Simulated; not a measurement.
Input file for the program: R-CCSD(T)/def2-SVPD on SiH4 (SMILES [SiH4]) with ghost functions, monomers drawn apart or pushed together.

Input:
```yaml
crystal:
  periodic: [false, false, false]
  atoms:
    - {symbol: Si, position_ang: [-0.47120267, 0.12452886, 0.01256418]}
    - {symbol: H, position_ang: [1.00521338, 0.10705511, -0.07373224]}
    - {symbol: H, position_ang: [-0.92766510, -0.97163482, 0.89687356]}
    - {symbol: H, position_ang: [-1.04657453, -0.07138502, -1.33864188]}
    - {symbol: H, position_ang: [-0.92682805, 1.42148067, 0.55836856]}
basis:
  gaussian:
    orbitals: def2-SVPD
    ghost_atoms:
      - {symbol: I, position_ang: [1.54150229, 0.50571768, 5.38041666]}
      - {symbol: H, position_ang: [0.61753733, -0.81888457, 5.36860360]}
magnetization: {spin_polarized: false}
correlation: {method: ccsd_t, electrons: outside_noble_gas}
scf: {lower_state_search: off}
```

It printed:

```
WARN dft: RAYON_NUM_THREADS=1 ignored (pool sized by the plan → 1); use --threads N
Functional definition: HF
these checks for a lower state are left out or cut short: stability, starts, cluster_reference, orbital_swaps, neighbouring_geometries, increment
integrals: 0.10 GiB planned
816 factors; integrals over basis functions are off by at most 1.0e-3 eV
mean field: 0.16 GiB planned
mean field evaluation 1: about -7922.1947 eV, gradient 9.6e0 eV
mean field evaluation 2: about -7922.1946 eV, gradient 9.6e0 eV
mean field evaluation 4: about -7922.7629 eV, gradient 3.5e-1 eV
mean field evaluation 8: about -7922.7638 eV, gradient 2.2e-5 eV
mean field -7922.76379410 eV, -291.1561991910 hartree, gradient 4.5e-7 eV, S^2 0.000000; 0 other end points of the search recorded, 0 dependent functions left out
5 core orbitals not correlated
reference -7922.76379410 eV, -291.1561991910 hartree; 4, 4 occupied and 90, 90 virtual orbitals, 816 factors
second order -3.29302197 eV of doubles, -0.00000000 eV of singles
coupled cluster: 0.32 GiB planned
cycle   1  -3.91959574 eV  change   -6.3e-1 eV  update   5.5e-2
cycle   2  -4.13869161 eV  change   -2.2e-1 eV  update   1.8e-2
cycle   3  -4.14275868 eV  change   -4.1e-3 eV  update   4.1e-3
cycle   4  -4.14164898 eV  change    1.1e-3 eV  update   1.3e-3
cycle   5  -4.14141934 eV  change    2.3e-4 eV  update   3.7e-4
cycle   6  -4.14137374 eV  change    4.6e-5 eV  update   7.3e-5
cycle   7  -4.14138246 eV  change   -8.7e-6 eV  update   1.8e-5
cycle   8  -4.14138618 eV  change   -3.7e-6 eV  update   5.3e-6
perturbative correction -0.07770222 eV, -0.0028555038 hartree
Total energy: -7926.98288250 eV, -291.3112478299 hartree
Checks for a lower state left out: stability, starts, cluster_reference, orbital_swaps, neighbouring_geometries, increment
```

The calculation finished and met its thresholds.

Cost: around 2.1 core-seconds (rough).
